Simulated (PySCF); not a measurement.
# doublet [S2F2]+: levels of theory compared

Aim: a comparison of 6 runs (U-r2SCAN/6-311+G**, UBHLYP/6-311+G**, UCAM-B3LYP/6-311+G**, UM06-2X/6-311+G**, UM06-L/6-311+G**, UPBE0/6-311+G**) of doublet [S2F2]+. The job is set up through a Python script.

The calculation is run with PySCF 2.14.0.

2 further runs of the same task are left out: 2 set aside as unsound or not needed.

### 1 The system as given

[S2F2]+ has 4 atoms, charge +1, and is taken as a doublet. SMILES of the parent species: `FSSF`. Geometry: relaxed at GFN2-xTB. That shape belongs to the parent species and isn't relaxed for this state.

Bond lengths: F1–S2 1.695 Å, S2–S3 1.921 Å, S3–F4 1.694 Å. Angles: F1–S2–S3 106.1°, S2–S3–F4 105.9°.

### 2 The energy at U-r2SCAN/6-311+G(d,p) (run 1)

run.py

```python
from pyscf import gto, dft

mol = gto.M(
    atom='F -1.807340 -0.221690 -0.627860; S -0.459150 0.805490 -0.623660; S 1.055580 -0.303530 -0.217800; F 1.210900 -0.280260 1.469320',
    charge=1,
    max_memory=1860,
    verbose=4,
    spin=1,
    basis='6-311+g**',
)

mf = dft.UKS(mol, xc='r2scan')
mf.conv_tol = 1e-10
mf.grids.level = 5
mf.kernel()
if not mf.converged:
    mf = mf.newton().run(mf.mo_coeff, mf.mo_occ)

etot = mf.e_tot
print(f'total energy: {etot:.8f} hartree')
```

On the command line:

```console
$ OMP_NUM_THREADS=1 python run.py
```

Log:

```text
PySCF version 2.14.0

[... 133 lines left out ...]
converged SCF energy = -995.557966449153  <S^2> = 0.76390897  2S+1 = 2.0138609
total energy: -995.55796645 hartree
```

Wall time 1.8 min (1 thread of Arm Neoverse V1, shared host); peak memory 0.6 GiB.

### 3 The energy at UBHLYP/6-311+G(d,p) (run 2)

calc.py

```python
from pyscf import gto, dft

mol = gto.M(
    atom='''
F     -3.415378    -0.418933    -1.186483
S     -0.867668     1.522155    -1.178547
S      1.994757    -0.573589    -0.411582
F      2.288269    -0.529615     2.776612
''',
    verbose=4,
    spin=1,
    unit='bohr',
    basis='6-311+g**',
    max_memory=1860,
    charge=1,
)

myscf = dft.UKS(mol, xc='bhandhlyp')
myscf.grids.level = 5
myscf.conv_tol = 1e-10
myscf.kernel()
if not myscf.converged:
    myscf = myscf.newton().run(myscf.mo_coeff, myscf.mo_occ)

etot = myscf.e_tot
print('E = %.10f Eh' % etot)
```

On the command line:

```console
$ OMP_NUM_THREADS=1 python calc.py
```

Log:

```text
PySCF version 2.14.0

[... 138 lines left out ...]
converged SCF energy = -995.58011621899  <S^2> = 0.78824528  2S+1 = 2.0378864
E = -995.5801162190 Eh
```

Wall time 52 s (1 thread of Arm Neoverse V1, shared host); peak memory 0.55 GiB.

Run 3 isn't shown in full; the table further down has it.

### 4 The energy at UM06-2X/6-311+G(d,p) (run 4)

run.py

```python
from pyscf import gto, dft

mol = gto.M(
    atom='''
F     -3.415378    -0.418933    -1.186483
S     -0.867668     1.522155    -1.178547
S      1.994757    -0.573589    -0.411582
F      2.288269    -0.529615     2.776612
''',
    max_memory=1860,
    spin=1,
    unit='bohr',
    verbose=4,
    charge=1,
    basis='6-311+g**',
)

mf = dft.UKS(mol)
mf.xc = 'm06-2x'
mf.conv_tol = 1e-10
mf.grids.level = 5
mf.kernel()
if not mf.converged:
    mf = mf.newton().run(mf.mo_coeff, mf.mo_occ)

energy = mf.e_tot
print('Final energy', energy)
```

On the command line:

```console
$ OMP_NUM_THREADS=1 python run.py
```

Log:

```text
PySCF version 2.14.0

[... 167 lines left out ...]
converged SCF energy = -995.564081116078  <S^2> = 0.76893727  2S+1 = 2.0188485
Final energy -995.5640811160775
```

Wall time 2.5 min (1 thread of Arm Neoverse V1, shared host); peak memory 0.61 GiB.

Run 5 isn't shown in full; the table further down has it.

### 5 The energy at UPBE0/6-311+G(d,p) (run 6)

calc.py

```python
from pyscf import gto, dft

molecule = gto.M(
    atom='''
F       -1.807340      -0.221690      -0.627860
S       -0.459150       0.805490      -0.623660
S        1.055580      -0.303530      -0.217800
F        1.210900      -0.280260       1.469320
''',
    spin=1,
    basis='6-311+g**',
    max_memory=1860,
    charge=1,
    verbose=4,
)

myscf = dft.UKS(molecule, xc='pbe0')
myscf.grids.level = 5
myscf.conv_tol = 1e-10
myscf.kernel()
if not myscf.converged:
    myscf = myscf.newton().run(myscf.mo_coeff, myscf.mo_occ)

etot = myscf.e_tot
print('Final energy', etot)
```

On the command line:

```console
$ OMP_NUM_THREADS=1 python calc.py
```

Log:

```text
PySCF version 2.14.0

[... 137 lines left out ...]
converged SCF energy = -995.213093297777  <S^2> = 0.7713425  2S+1 = 2.0212298
Final energy -995.2130932977766
```

Run time: 52 s. Hardware: 1 thread of Arm Neoverse V1, shared host; peak memory 0.55 GiB.

### 6 Overview of the runs

| run | level | energy (Eh) | HOMO energy (eV) | LUMO energy (eV) | ⟨S²⟩ | wall time |
| --- | --- | --- | --- | --- | --- | --- |
| 1 | U-r2SCAN/6-311+G** | -995.557966 | -14.79 | -14.46 | 0.764 | 1.8 min |
| 2 | UBHLYP/6-311+G** | -995.580116 | -16.81 | -12.82 | 0.788 | 52 s |
| 3 | UCAM-B3LYP/6-311+G** | -995.652882 | -17.02 | -12.62 | 0.777 | 95 s |
| 4 | UM06-2X/6-311+G** | -995.564081 | -16.96 | -13.00 | 0.769 | 2.5 min |
| 5 | UM06-L/6-311+G** | -995.655292 | -14.73 | -14.45 | 0.758 | 1.8 min |
| 6 | UPBE0/6-311+G** | -995.213093 | -15.75 | -13.71 | 0.771 | 52 s |

### 7 Outcome

| quantity | value |
| --- | --- |
| run 6: total energy | -995.21309 Eh |
| run 6: HOMO energy (highest over α and β) | -15.75 eV |
| run 6: LUMO energy (lowest over α and β) | -13.71 eV |
| run 6: ⟨S²⟩ | 0.771 |

In words: Totals of different functionals can't be ranked against each other. All runs together took 9.3 min, the longest 2.5 min.
